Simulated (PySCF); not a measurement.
Someone meant to run PySCF with CCSD/STO-3G on CF4, charge -1, doublet, at the geometry of the source list (a state made from the parent by changing its charge; the spin is typed, not shown lowest) (in this run its highest filled SCF level lies above zero, so its values depend strongly on the basis, on diffuse functions most of all).

PySCF was given this input:
```python
from pyscf import gto, scf, cc

mol = gto.Mole()
mol.atom = '''
F    -0.06897500   -1.94774072   -1.53918193
C     0.00000000    0.00000000   -0.00000000
F    -0.26191604    2.09627319   -1.30542281
F    -1.84645140   -0.18349241    1.65048680
F     2.17734244    0.03477096    1.19392897
'''
mol.basis = 'sto-3g'
mol.charge = -1
mol.spin = 1
mol.verbose = 4
mol.build()

mf = scf.UHF(mol)
mf.kernel()

mycc = cc.CCSD(mf)
mycc.kernel()
print('E(CCSD) = %.10f' % mycc.e_tot)
mf.analyze()
```

It wrote (shortened):

```
PySCF version 2.14.0

[INPUT] verbose = 4
[INPUT] num. atoms = 5
[INPUT] num. electrons = 43
[INPUT] charge = -1
[INPUT] spin (= nelec alpha-beta = 2S) = 1
[INPUT] symmetry False subgroup None
[INPUT] Mole.unit = angstrom
[INPUT] Symbol           X                Y                Z      unit          X                Y                Z       unit  Magmom
[...]
nuclear repulsion = 109.443236999205
number of shells = 15
number of NR pGTOs = 75
number of NR cGTOs = 25
basis = sto-3g
ecp = {}

******** <class 'pyscf.scf.uhf.UHF'> ********
method = UHF
initial guess = minao
damping factor = 0
level_shift factor = 0
DIIS = <class 'pyscf.scf.diis.CDIIS'>
diis_start_cycle = 1
diis_space = 8
diis_damp = 0
SCF conv_tol = 1e-09
SCF conv_tol_grad = None
SCF max_cycles = 50
direct_scf = True
direct_scf_tol = 1e-13
number electrons alpha = 22  beta = 21
Set gradient conv threshold to 3.16228e-05
init E= -426.855421697348

cycle= 1 E= -427.68525916628  delta_E= -0.83  |g|= 0.466  |ddm|= 1.48
cycle= 2 E= -424.675922207654  delta_E= 3.01  |g|= 0.829  |ddm|= 3.38
cycle= 3 E= -428.3718464783  delta_E= -3.7  |g|= 0.439  |ddm|= 2.98
cycle= 4 E= -428.445370762554  delta_E= -0.0735  |g|= 0.437  |ddm|= 0.175
cycle= 5 E= -428.241593455815  delta_E= 0.204  |g|= 0.428  |ddm|= 0.478
cycle= 6 E= -428.761639365301  delta_E= -0.52  |g|= 0.305  |ddm|= 1.14
cycle= 7 E= -428.947163262066  delta_E= -0.186  |g|= 0.0852  |ddm|= 0.729
cycle= 8 E= -428.956518705718  delta_E= -0.00936  |g|= 0.0465  |ddm|= 0.126
cycle= 9 E= -428.960809575202  delta_E= -0.00429  |g|= 0.03  |ddm|= 0.104
cycle= 10 E= -428.962535832344  delta_E= -0.00173  |g|= 0.00827  |ddm|= 0.0859
cycle= 11 E= -428.962617090176  delta_E= -8.13e-05  |g|= 0.000561  |ddm|= 0.0165
cycle= 12 E= -428.962617855606  delta_E= -7.65e-07  |g|= 0.000199  |ddm|= 0.00168
cycle= 13 E= -428.962618030129  delta_E= -1.75e-07  |g|= 9.06e-05  |ddm|= 0.00142
cycle= 14 E= -428.962618039168  delta_E= -9.04e-09  |g|= 1.51e-05  |ddm|= 0.000159
cycle= 15 E= -428.962618040022  delta_E= -8.54e-10  |g|= 1.36e-05  |ddm|= 4.92e-05
Extra cycle  E= -428.962618040465  delta_E= -4.43e-10  |g|= 1.31e-05  |ddm|= 2.39e-05
converged SCF energy = -428.962618040465  <S^2> = 3.4461025  2S+1 = 3.8450501

******** <class 'pyscf.cc.uccsd.UCCSD'> ********
CC2 = 0
CCSD nocc = (np.int64(22), np.int64(21)), nmo = (25, 25)
max_cycle = 50
direct = 0
conv_tol = 1e-07
conv_tol_normt = 1e-06
diis_space = 6
diis_start_cycle = 0
diis_start_energy_diff = 1e+09
[...]
E(UCCSD) = -428.9842677633561  E_corr = -0.02164972289098124
[...]
E(CCSD) = -428.9842677634
**** SCF Summaries ****
Total Energy =                        -428.962618040465145
Nuclear Repulsion Energy =             109.443236999204743
One-electron Energy =                 -835.631724118493139
Two-electron Energy =                  297.225869078823280
Two-electron Coulomb Energy =          344.020104721037683
DFT Exchange-Correlation Energy =      -46.794235642214403
**** MO energy ****
                             alpha | beta                alpha | beta
[...]
To work with the spin densities directly, `use mulliken_meta_spin()` only printing them here.

 ** Mulliken spin pop alpha/beta on meta-lowdin orthogonal AOs **
 ** Mulliken Spin Density (per AO)  **
spin_pop of  0 F 1s       -0.00000
spin_pop of  0 F 2s        0.00049
spin_pop of  0 F 2px       0.00065
spin_pop of  0 F 2py       0.57916
spin_pop of  0 F 2pz       0.36150
spin_pop of  1 C 1s        0.00000
spin_pop of  1 C 2s        0.01050
spin_pop of  1 C 2px      -0.92590
spin_pop of  1 C 2py      -0.92590
spin_pop of  1 C 2pz      -0.92590
spin_pop of  2 F 1s       -0.00000
spin_pop of  2 F 2s        0.00049
spin_pop of  2 F 2px       0.01037
spin_pop of  2 F 2py       0.67055
spin_pop of  2 F 2pz       0.26038
spin_pop of  3 F 1s       -0.00000
spin_pop of  3 F 2s        0.00049
spin_pop of  3 F 2px       0.52037
spin_pop of  3 F 2py       0.00513
spin_pop of  3 F 2pz       0.41580
spin_pop of  4 F 1s       -0.00000
spin_pop of  4 F 2s        0.00049
spin_pop of  4 F 2px       0.72384
spin_pop of  4 F 2py       0.00011
spin_pop of  4 F 2pz       0.21737
 ** Mulliken Spin Density (per atom)  **
spin density of  0 F =      0.94181
spin density of  1 C =     -2.76720
spin density of  2 F =      0.94179
spin density of  3 F =      0.94179
spin density of  4 F =      0.94181
 ** Mulliken pop alpha/beta on meta-lowdin orthogonal AOs **
 ** Mulliken pop       alpha | beta **
[...]
In total            22.00000 | 21.00000
 ** Mulliken atomic charges   ( Nelec_alpha | Nelec_beta ) **
charge of  0F =     -0.05232  (     4.99707      4.05526 )
charge of  1C =     -0.79067  (     2.01174      4.77893 )
charge of  2F =     -0.05234  (     4.99707      4.05528 )
charge of  3F =     -0.05234  (     4.99707      4.05528 )
charge of  4F =     -0.05232  (     4.99707      4.05526 )

WARN: System has nonzero charge -1; the dipole moment is origin-dependent.
Location of origin: [0. 0. 0.]

Dipole moment(X, Y, Z, Debye):  0.00014, -0.00010,  0.00005
```

**Question.** Why isn't this the intended calculation, and what should change?

**Answer.** Coordinates in bohr were typed where the program reads ångström. The run ends without an error, but with the wrong result: -428.98427 Eh against -429.04997 Eh for the correct input (41.23 kcal/mol). Signs: nuclear repulsion 109.44 Eh in place of 206.82 Eh; <S^2> 3.45 in place of 0.77. Mend: convert the coordinates to ångström or declare the unit.
```diff
 mol.atom = '''
-F    -0.06897500   -1.94774072   -1.53918193
+    F    -0.03650000   -1.03070000   -0.81450000
-F    -0.26191604    2.09627319   -1.30542281
-F    -1.84645140   -0.18349241    1.65048680
-F     2.17734244    0.03477096    1.19392897
+    F    -0.13860000    1.10930000   -0.69080000
+    F    -0.97710000   -0.09710000    0.87340000
+    F     1.15220000    0.01840000    0.63180000
 '''
```
